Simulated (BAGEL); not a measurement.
# C4H3F (SMILES FC=C1C=C1): a chain of runs

Wanted: a single-point energy (HF/cc-pVDZ), then the energy (NEVPT2(4,4)/cc-pVDZ) of C4H3F. 

The results are computed with BAGEL 1.2.2.

### 1 The molecule

C4H3F has 8 atoms, charge 0, and is taken as a singlet. SMILES: `FC=C1C=C1`. The C2–C3 distance was set to 2.090 Å, away from the relaxed value.

Bond lengths: F1–C2 1.366 Å, C3–C4 1.450 Å, C3–C5 1.455 Å, C4–C5 1.319 Å, C2–H6 1.077 Å, C4–H7 1.062 Å, C5–H8 1.062 Å. Angles: C3–C4–C5 63.2°, C4–C3–C5 54.0°, C3–C5–C4 62.8°, F1–C2–H6 112.1°, C3–C4–H7 146.4°, C5–C4–H7 150.4°, C3–C5–H8 146.8°, C4–C5–H8 150.4°. A long bond or contact: C2–C3 2.090 Å.

### 2 The energy at HF/cc-pVDZ (density fitting with cc-pvqz-jkfit) (run 1)

File input.json:

```json
{ "bagel" : [

{
  "title" : "molecule",
  "basis" : "cc-pvdz.json",
  "df_basis" : "cc-pvqz-jkfit",
  "angstrom" : true,
  "geometry" : [
    { "atom" : "F", "xyz" : [      -1.243588,       1.658108,       2.342870 ] },
    { "atom" : "C", "xyz" : [      -0.236228,       1.675398,       1.420750 ] },
    { "atom" : "C", "xyz" : [       0.014090,       0.106820,       0.063210 ] },
    { "atom" : "C", "xyz" : [       0.691620,      -0.551450,      -1.037450 ] },
    { "atom" : "C", "xyz" : [      -0.348830,      -1.175830,      -0.519340 ] },
    { "atom" : "H", "xyz" : [       0.367512,       2.563938,       1.497640 ] },
    { "atom" : "H", "xyz" : [       1.485380,      -0.506950,      -1.741700 ] },
    { "atom" : "H", "xyz" : [      -1.011570,      -2.005410,      -0.498770 ] }
  ]
},

{ "title" : "hf", "charge" : 0 },

{ "title" : "print", "file" : "orbitals.molden", "orbitals" : true }

]}
```

The basis set cc-pVDZ is read from a file made from the Basis Set Exchange's data (not shown).

Launch:

```sh
$ BAGEL_NUM_THREADS=1 BAGEL input.json > input.out
```

Output:

```text
* using 1 threads per process

  ===============================================================
  ===============================================================

  *** Geometry ***

  { "atom" : "F", "xyz" : [     -2.350041,      3.133370,      4.427383 ] },
  { "atom" : "C", "xyz" : [     -0.446406,      3.166043,      2.684828 ] },
  { "atom" : "C", "xyz" : [      0.026626,      0.201861,      0.119450 ] },
  { "atom" : "C", "xyz" : [      1.306972,     -1.042089,     -1.960496 ] },
  { "atom" : "C", "xyz" : [     -0.659193,     -2.221997,     -0.981410 ] },
  { "atom" : "H", "xyz" : [      0.694497,      4.845141,      2.830129 ] },
  { "atom" : "H", "xyz" : [      2.806961,     -0.957997,     -3.291336 ] },
  { "atom" : "H", "xyz" : [     -1.911590,     -3.789676,     -0.942539 ] },

  Number of auxiliary basis functions:      683

  Since a DF basis is specified, we compute 2- and 3-index integrals:
    o Being stored without compression. Storage requirement is 0.039 GB

  Number of basis functions:       85
  Number of electrons      :       36

    * METHOD: MOLECULE                             0.90

  *** RHF ***

  === Nuclear Repulsion ===
   127.5921290091

      * DIIS with orbital gradients will be used.

  === RHF iteration (cc-pvdz.json) ===
      0       -252.14109317          0.01204660           0.13
      1       -252.25308813          0.00645585           0.13
      2       -252.28734187          0.00240077           0.12
      3       -252.29310344          0.00083132           0.13
      4       -252.29410817          0.00050442           0.13
      5       -252.29467232          0.00026908           0.13
      6       -252.29502726          0.00018795           0.13
      7       -252.29517093          0.00005914           0.13
      8       -252.29518165          0.00003367           0.13
      9       -252.29518475          0.00001210           0.13
     10       -252.29518498          0.00000533           0.15
     11       -252.29518502          0.00000203           0.15
     12       -252.29518502          0.00000085           0.14
     13       -252.29518502          0.00000046           0.13
     14       -252.29518502          0.00000023           0.13
     15       -252.29518502          0.00000017           0.17
     16       -252.29518502          0.00000013           0.17
     17       -252.29518502          0.00000011           0.17
     18       -252.29518502          0.00000008           0.17
     19       -252.29518502          0.00000005           0.17
     20       -252.29518502          0.00000004           0.13
     21       -252.29518502          0.00000001           0.12
     22       -252.29518502          0.00000000           0.16
    * SCF iteration converged.

    * Permanent dipole moment:
           (   -0.756098,     1.659987,     1.892429) a.u.

    * METHOD: HF                                   3.52

    * METHOD: PRINT                                0.02

  ===============================================================
```

Wall time 5.1 s (1 thread of Intel Xeon at 2.50GHz (Skylake/Cascade Lake), shared host); peak memory 0.14 GiB.

### 3 A single-point energy at NEVPT2(4,4)/cc-pVDZ (density fitting with cc-pvqz-jkfit, property bond stretch) (run 2)

File input.json:

```json
{ "bagel" : [

{
  "title" : "molecule",
  "basis" : "cc-pvdz.json",
  "df_basis" : "cc-pvqz-jkfit",
  "angstrom" : "true",
  "geometry" : [
    { "atom" : "F", "xyz" : [   -1.243588,    1.658108,    2.342870 ] },
    { "atom" : "C", "xyz" : [   -0.236228,    1.675398,    1.420750 ] },
    { "atom" : "C", "xyz" : [    0.014090,    0.106820,    0.063210 ] },
    { "atom" : "C", "xyz" : [    0.691620,   -0.551450,   -1.037450 ] },
    { "atom" : "C", "xyz" : [   -0.348830,   -1.175830,   -0.519340 ] },
    { "atom" : "H", "xyz" : [    0.367512,    2.563938,    1.497640 ] },
    { "atom" : "H", "xyz" : [    1.485380,   -0.506950,   -1.741700 ] },
    { "atom" : "H", "xyz" : [   -1.011570,   -2.005410,   -0.498770 ] }
  ]
},
{ "title" : "hf" },
{ "title" : "nevpt2", "nstate" : 1, "nact" : 4, "nclosed" : 16, "active" : [15, 18, 19, 20], "maxiter" : 200, "natocc" : "true", "ncore" : 5 }

]}
```

The basis set cc-pVDZ is read from a file made from the Basis Set Exchange's data (not shown).

Launch:

```sh
$ BAGEL_NUM_THREADS=1 BAGEL input.json > input.out
```

Output:

```text
* using 1 threads per process

  ===============================================================
  ===============================================================

  *** Geometry ***

  { "atom" : "F", "xyz" : [     -2.350041,      3.133370,      4.427383 ] },
  { "atom" : "C", "xyz" : [     -0.446406,      3.166043,      2.684828 ] },
  { "atom" : "C", "xyz" : [      0.026626,      0.201861,      0.119450 ] },
[... 4 lines of this table left out ...]
  { "atom" : "H", "xyz" : [     -1.911590,     -3.789676,     -0.942539 ] },

  Number of auxiliary basis functions:      683

  Since a DF basis is specified, we compute 2- and 3-index integrals:
    o Being stored without compression. Storage requirement is 0.039 GB

  Number of basis functions:       85
  Number of electrons      :       36

    * METHOD: MOLECULE                             0.83

  *** RHF ***

[... 11 lines left out ...]
    * SCF iteration converged.
[... 1 line left out ...]
    * Permanent dipole moment:
[... 30 lines left out ...]
    * Second-order optimization converged. *

     guess   0:   closed 11..                 open ....

  === FCI iteration ===

      0  0      -252.25796788     3.47e-02      0.00
      1  0      -252.33346494     1.67e-02      0.00
      2  0      -252.35294359     8.42e-03      0.00
[... 10 lines of this table left out ...]
     13  0 *    -252.35613162     4.08e-11      0.00

     * ci vector, state   0, <S^2> = 0.0000
       22..     0.8837157132
       2.2.    -0.4254142542
       .2.2    -0.1448880584
       ..22     0.0738287903
       ba.2    -0.0618140747
       ab.2    -0.0618140747

  === DF-NEVPT2 calculation ===

    * 3-index integral transformation done
    * assembly done

      NEVPT2 correlation energy:   -0.6712254482      0.57

          (+0)     -0.4497404505
          (+0)'    -0.0857923386
          (+1)     -0.0233755643
          (+1)'    -0.0000063319
          (+2)     -0.0018484971
          (-1)     -0.0982286051
          (-1)'    -0.0035624710
          (-2)     -0.0086711898

      NEVPT2 total energy:       -253.0273570663

    * METHOD: NEVPT2                              30.80

  ===============================================================
```

Run time: 35 s. Hardware: 1 thread of Intel Xeon at 2.50GHz (Skylake/Cascade Lake), shared host; peak memory 0.14 GiB.

### 4 Outcome

| quantity | value |
| --- | --- |
| run 1, HF/cc-pVDZ: total energy | -252.29519 Eh |
| run 1, HF/cc-pVDZ: dipole moment | 6.68 D |
| run 1, HF/cc-pVDZ: HOMO energy | -6.20 eV |
| run 1, HF/cc-pVDZ: LUMO energy | 2.78 eV |
| run 1, HF/cc-pVDZ: HOMO–LUMO gap | 8.98 eV |
| run 2, NEVPT2(4,4)/cc-pVDZ: total energy | -253.02736 Eh |
